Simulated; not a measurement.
Reaction: ClF (SMILES FCl) → ClF+ (parent SMILES FCl, doublet) + e-
Each species at its own B3LYP-D3(BJ)/def2-TZVP minimum.

Property: adiabatic ionisation energy (0 K, harmonic B3LYP-D3(BJ) zero-point energies), in eV. Radicals and triplets start from unrestricted determinants; spin-orbit coupling is neglected. CBS(X,Y): correlation extrapolated as X^-3, Hartree-Fock from the larger set (Q,5: extrapolated as (X+1)exp(-9√X)). A bracket is a step between two methods taken in the basis named. The functionals are non-relativistic, so their misses hold any scalar relativity. Double hybrids freeze cores in their MP2 part. 'core' is core correlation in cc-pwCVTZ (1s frozen past Ne), 'X2C' scalar relativity in cc-pVTZ-DK, both at CCSD(T).

Measured: 12.66 eV (CCCBDB table in ASE).

How far off this value is PBE/def2-TZVPD, in which direction, and which of these levels come nearer: PBE0/def2-TZVPD, wB97M-V/def2-TZVPD, B2PLYP/def2-TZVPD, CCSD(T)/CBS(cc-pV(Q+d)Z,cc-pV(5+d)Z) + core + X2C?

PBE gives 12.36 eV, 0.30 eV below it. Errors of the others: PBE0/def2-TZVPD -0.16; wB97M-V/def2-TZVPD -0.10; B2PLYP/def2-TZVPD -0.14; CCSD(T)/CBS(cc-pV(Q+d)Z,cc-pV(5+d)Z) + core + X2C 0.05; CCSD(T)/CBS(cc-pV(Q+d)Z,cc-pV(5+d)Z) + [CCSDT(Q) - CCSD(T)]/cc-pV(T+d)Z + [CCSDTQ - CCSDT(Q)]/cc-pV(D+d)Z + core + X2C 0.04 eV. Nearer than PBE: PBE0/def2-TZVPD, wB97M-V/def2-TZVPD, B2PLYP/def2-TZVPD, CCSD(T)/CBS(cc-pV(Q+d)Z,cc-pV(5+d)Z) + core + X2C, CCSD(T)/CBS(cc-pV(Q+d)Z,cc-pV(5+d)Z) + [CCSDT(Q) - CCSD(T)]/cc-pV(T+d)Z + [CCSDTQ - CCSDT(Q)]/cc-pV(D+d)Z + core + X2C.
